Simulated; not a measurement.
# 1,3-hydrogen shift

Start structure (C2H4O3, singlet), relaxed at PBE0-D4/def2-TZVP:

```
atom    x (Å)    y (Å)    z (Å)
  H1  -0.3134  -1.7835  -1.4474
  O2   0.0423  -1.1472  -0.8153
  C3  -0.9346  -0.2418  -0.6196
  O4  -0.5858   0.7063   0.2364
  C5   0.7091   0.6784   0.8306
  O6  -2.0034  -0.2783  -1.1536
  H7   1.4887   0.7504   0.0714
  H8   0.8516  -0.2318   1.4141
  H9   0.7452   1.5476   1.4834
```

The step: C₂H₄O₃ (COC(=O)O) → C₂H₄O₃ (COC(=O)O); bonds formed: H1–O6; bonds broken: H1–O2. Program: an electronic-structure code. Basis: def2-TZVPP and def2-QZVPP. Cores are frozen in the correlated methods. Extrapolation: Hartree–Fock as exp(−7.88 √X), correlation as X^−2.97. Energies below are by CCSD(T) at an estimated basis limit (MP2 extrapolated from triple and quadruple zeta, plus CCSD(T) − MP2 in triple zeta).

Question: What are the electronic barrier and the energy of the step, from the start structure to the end structure? (An estimate is asked for; the value comes from the calculation.)

Answer: Computed: Barrier 34.99 kcal/mol; step energy -3.47 kcal/mol (downhill); reverse barrier, their difference, 38.45 kcal/mol. Barrier and step energy count from the start structure, the reverse barrier from the end structure.

The saddle point: One imaginary mode of 1895i cm⁻¹.
| pair | start (Å) | saddle (Å) | end (Å) |
| --- | --- | --- | --- |
| H1–O6 | 2.28 | 1.30 | 0.96 |
| H1–O2 | 0.96 | 1.28 | 2.29 |

Zero-point energy (harmonic, PBE0-D4): ZPE is 42.62 kcal/mol at the start and 39.74 kcal/mol at the saddle, so the barrier goes from 34.99 to 32.11 kcal/mol.

First-order rate constant out of the start structure at 498 K by transition-state theory, with harmonic vibrational free energies alone and no tunnelling: ΔA‡ = 32.05 kcal/mol, so k = (kB T/h) exp(−ΔA‡/kB T) ≈ 10^-1 s⁻¹ (an order of magnitude at best: rotation, the number of equivalent paths and anharmonicity are left out).

No T1 diagnostic of these runs exceeds 0.016.

For scale, one of the runs: CCSD(T)/def2-TZVPP, 211 basis functions (an equivalent command: `dft run in.yaml --threads 4`). The run took 93 s on 4 CPU threads (shared host), with 3.3 GiB of host memory at its peak.
